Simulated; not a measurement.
Input (CCSD(T)/aug-cc-pVDZ):

Input:
```yaml
crystal:
  periodic: [false, false, false]
  atoms:
    - {symbol: N, position_ang: [-0.00019178, 0.02806202, -0.31964963]}
    - {symbol: O, position_ang: [1.09765687, -0.02347822, 0.13820486]}
    - {symbol: O, position_ang: [-1.09748907, -0.00107604, 0.14148857]}
basis:
  gaussian:
    orbitals: aug-cc-pVDZ
magnetization: {spin_polarized: true, initial_magnetization: 1}
correlation: {method: ccsd_t, electrons: outside_noble_gas}
output: {forces: true}
```

End of the output:

```
mean field evaluation 2: about -5550.4031 eV, gradient 2.6e1 eV
mean field evaluation 4: about -5552.8855 eV, gradient 2.6e0 eV
mean field evaluation 8: about -5552.9376 eV, gradient 1.6e-1 eV
mean field evaluation 16: about -5552.9245 eV, gradient 7.3e-1 eV
mean field evaluation 32: about -5552.9385 eV, gradient 7.1e-6 eV
mean field evaluation 64: about -5550.8230 eV, gradient 4.1e-1 eV
mean field evaluation 96: about -5549.6980 eV, gradient 9.0e-2 eV
mean field evaluation 128: about -5549.2612 eV, gradient 1.2e-2 eV
mean field evaluation 160: about -5548.6766 eV, gradient 1.9e1 eV
mean field evaluation 192: about -5549.2584 eV, gradient 3.5e-1 eV
mean field -5552.93852968 eV, -204.0667270488 hartree, gradient 2.6e-6 eV, S^2 0.769906; 8 other end points of the search recorded, 0 dependent functions left out
determinant -5552.93852968 eV, -204.0667270488 hartree, with singles and doubles -5568.10050291 eV, -204.6239192880 hartree
determinant -5550.82600431 eV, -203.9890931736 hartree, with singles and doubles -5564.55008453 eV, -204.4934438188 hartree
determinant -5550.00771947 eV, -203.9590217600 hartree, with singles and doubles -5565.13136718 eV, -204.5148055624 hartree
determinant -5549.69772447 eV, -203.9476296541 hartree, with singles and doubles -5563.02405511 eV, -204.4373632723 hartree
3 core orbitals not correlated
reference -5552.93852968 eV, -204.0667270488 hartree; 9, 8 occupied and 57, 58 virtual orbitals, 670 factors
densities: 0.43 GiB planned
second order -15.40727997 eV of doubles, -0.00000000 eV of singles
coupled cluster: 0.32 GiB planned
cycle   1  -15.13466657 eV  change   -4.0e-1 eV  update   2.7e-2
cycle   2  -15.16686174 eV  change   -3.2e-2 eV  update   6.9e-3
cycle   3  -15.16751702 eV  change   -6.6e-4 eV  update   4.2e-3
cycle   4  -15.16995389 eV  change   -2.4e-3 eV  update   1.3e-3
cycle   5  -15.16994878 eV  change    5.1e-6 eV  update   6.5e-4
cycle   6  -15.17047949 eV  change   -5.3e-4 eV  update   2.3e-4
cycle   7  -15.17039962 eV  change    8.0e-5 eV  update   7.9e-5
cycle   8  -15.17045202 eV  change   -5.2e-5 eV  update   2.5e-5
cycle   9  -15.17043816 eV  change    1.4e-5 eV  update   1.0e-5
cycle  10  -15.17044402 eV  change   -5.9e-6 eV  update   3.8e-6
cycle  11  -15.17044384 eV  change    1.8e-7 eV  update   1.7e-6
cycle  12  -15.17044503 eV  change   -1.2e-6 eV  update   5.9e-7
cycle  13  -15.17044481 eV  change    2.2e-7 eV  update   2.3e-7
cycle  14  -15.17044487 eV  change   -6.7e-8 eV  update   8.6e-8
cycle  15  -15.17044485 eV  change    2.2e-8 eV  update   3.9e-8
coupled cluster: 0.33 GiB planned
perturbative correction -0.74522178 eV, -0.0273863953 hartree
the calculation of the forces begins
densities: 0.62 GiB planned
the multipliers restart with 30 DIIS vectors
Total energy: -5568.85419631 eV, -204.6516170095 hartree
Atom 0 at    -0.000192     0.028062    -0.319650 Å, force    -0.000729     0.106022    -1.207676 eV/Å
Atom 1 at     1.097657    -0.023478     0.138205 Å, force     1.531136    -0.068633     0.601549 eV/Å
Atom 2 at    -1.097489    -0.001076     0.141489 Å, force    -1.530407    -0.037389     0.606127 eV/Å
Dipole moment:    -0.000042     0.006159    -0.070155 e Å
```

It need not be the lowest isomer of its formula.
